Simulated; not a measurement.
Program: an electronic-structure code.

Input file:

```yaml
crystal:
  periodic: [false, false, false]
  atoms:
    - { symbol: Si, position_ang: [0.0, 0.0, 0.0] }
    - { symbol: H, position_ang: [0.0, 0.0, 1.71] }
    - { symbol: H, position_ang: [1.3768, 0.0, -0.4862] }
    - { symbol: O, position_ang: [-0.7913, 1.3709, -0.5594] }
    - { symbol: H, position_ang: [-1.7491, 1.1401, -0.7818] }
    - { symbol: H, position_ang: [-0.6877, -1.1914, -0.4862] }
    - { symbol: C, position_ang: [0.0, 0.0, 3.12] }
    - { symbol: H, position_ang: [-0.5653, -0.8805, 3.4905] }
    - { symbol: H, position_ang: [1.0452, -0.0494, 3.4905] }
    - { symbol: H, position_ang: [-0.4798, 0.9298, 3.4905] }
magnetization:
  spin_polarized: true
  initial_magnetization: 1
basis:
  gaussian: { orbitals: "6-31G*" }
hamiltonian:
  xc: pbe0
neb:
  order_check: false
  images: 7
  f_tol: 0.05
  max_iterations: 8
  final_atoms:
    - { symbol: Si, position: [0.0, 0.0, 0.0] }
    - { symbol: H, position: [0.0, 0.0, 1.71] }
    - { symbol: H, position: [1.3768, 0.0, -0.4862] }
    - { symbol: O, position: [-0.7913, 1.3709, -0.5594] }
    - { symbol: H, position: [-1.7491, 1.1401, -0.7818] }
    - { symbol: H, position: [-0.6877, -1.1914, -0.4862] }
    - { symbol: C, position: [0.0, 0.0, 3.12] }
    - { symbol: H, position: [-0.5653, -0.8805, 3.4905] }
    - { symbol: H, position: [1.0452, -0.0494, 3.4905] }
    - { symbol: H, position: [-0.4798, 0.9298, 3.4905] }
  initial_path: idpp
```

Launched with:

```bash
$ dft run input.yaml --threads 1 --pin off --max-ram 2048MiB --backend cpu --events-out ev --progress --plain --runs-dir out
```

Does this input run?

The input was rejected before any iteration.

```
Error: 10 input errors — fix all and re-run
  1. invalid value for `neb.final_atoms`: atom 0 takes position alone, and under basis.gaussian position_ang alone
  2. invalid value for `neb.final_atoms`: atom 1 takes position alone, and under basis.gaussian position_ang alone
  3. invalid value for `neb.final_atoms`: atom 2 takes position alone, and under basis.gaussian position_ang alone
  4. invalid value for `neb.final_atoms`: atom 3 takes position alone, and under basis.gaussian position_ang alone
  5. invalid value for `neb.final_atoms`: atom 4 takes position alone, and under basis.gaussian position_ang alone
  6. invalid value for `neb.final_atoms`: atom 5 takes position alone, and under basis.gaussian position_ang alone
  7. invalid value for `neb.final_atoms`: atom 6 takes position alone, and under basis.gaussian position_ang alone
  8. invalid value for `neb.final_atoms`: atom 7 takes position alone, and under basis.gaussian position_ang alone
  9. invalid value for `neb.final_atoms`: atom 8 takes position alone, and under basis.gaussian position_ang alone
 10. invalid value for `neb.final_atoms`: atom 9 takes position alone, and under basis.gaussian position_ang alone
```

Cost: the PBE0/6-31G* path search behind this (10 atoms in its input) lasted 0.09 s of wall time on one thread of AMD EPYC 7R43 (Zen 3). The host was shared, so the time is rough. The program was a development build.
